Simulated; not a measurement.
Saddle point of C3H7Cl, closed shell (C₃H₇Cl (CC(C)Cl) → C₃H₆ (C=CC) + HCl; bonds formed: Cl1–H8; bonds broken: Cl1–C2, C5–H8), PBE0-D4/def2-TZVP structure:

Cl1  (-2.089, 0.517, 1.181)
C2  (0.314, -0.164, 0.380)
C3  (-0.049, -1.189, -0.606)
H4  (0.455, -0.481, 1.408)
C5  (0.559, 1.172, 0.053)
H6  (1.131, 1.778, 0.748)
H7  (0.607, 1.442, -0.997)
H8  (-0.624, 1.294, 0.424)
H9  (-0.504, -0.751, -1.494)
H10  (0.895, -1.666, -0.913)
H11  (-0.697, -1.953, -0.184)
(Å)

Energies are electronic, without zero-point energy. Barriers and step energies count from the start structure reached by relaxing down the imaginary mode; all methods use the PBE0-D4 structures, on which another method's saddle can fall below an end. Computed with an electronic-structure code (basis: def2-TZVPP, with def2-QZVPP for the basis limit); correlated methods freeze the cores. B3LYP uses VWN-RPA correlation. Extrapolation: Hartree–Fock as exp(−7.88 √X), correlation as X^−2.97.

| method | barrier (kJ/mol) | step energy (kJ/mol) |
| --- | --- | --- |
| SPW92 | 201.3 | 95.7 |
| PBE-D4 | 200.7 | 74.5 |
| BLYP-D4 | 191.6 | 56.3 |
| r2SCAN-D4 | 209.5 | 79.0 |
| B97M-V | 215.6 | 74.5 |
| PBE0-D4 | 225.1 | 84.7 |
| B3LYP-D4 | 212.2 | 66.0 |
| r2SCAN0-D4 | 227.9 | 86.2 |
| BHLYP-D4 | 234.6 | 76.5 |
| CAM-B3LYP-D4 | 228.5 | 74.2 |
| wB97X-V | 242.2 | 87.0 |
| wB97M-V | ? | 78.4 |
| B2PLYP | ? | 69.4 |
| PBE-QIDH | ? | 90.5 |
| RPA on PBE | 244.5 | 74.0 |
| HF | 245.9 | 67.8 |
| MP2 | 256.0 | 80.2 |
| CCSD | 254.0 | 73.6 |
| CCSD(T) | 247.4 | 72.8 |

(1) Fill in the withheld barriers. (Judge from chemistry; the value comes from the calculation.)

No T1 diagnostic of these runs exceeds 0.023.

## Answers

(1) The calculation gives: B2PLYP 227.3; wB97M-V 232.9; PBE-QIDH 246.4 kJ/mol. Each is the energy of the saddle less that of the start structure, by the same method.

For comparison, the barrier by CCSD(T) at an estimated basis limit (MP2 extrapolated from triple and quadruple zeta, plus CCSD(T) − MP2 in triple zeta) is 239.3 kJ/mol.

For scale, one of the runs: CCSD(T)/def2-TZVPP, 233 basis functions, launched by `dft run in.yaml --threads 4 --pin off --events-out ev --progress --plain --max-ram 9574MiB`. Hardware: 4 CPU threads of an Arm Neoverse V2, shared host. Wall time 78 s; peak host memory 4.2 GiB.
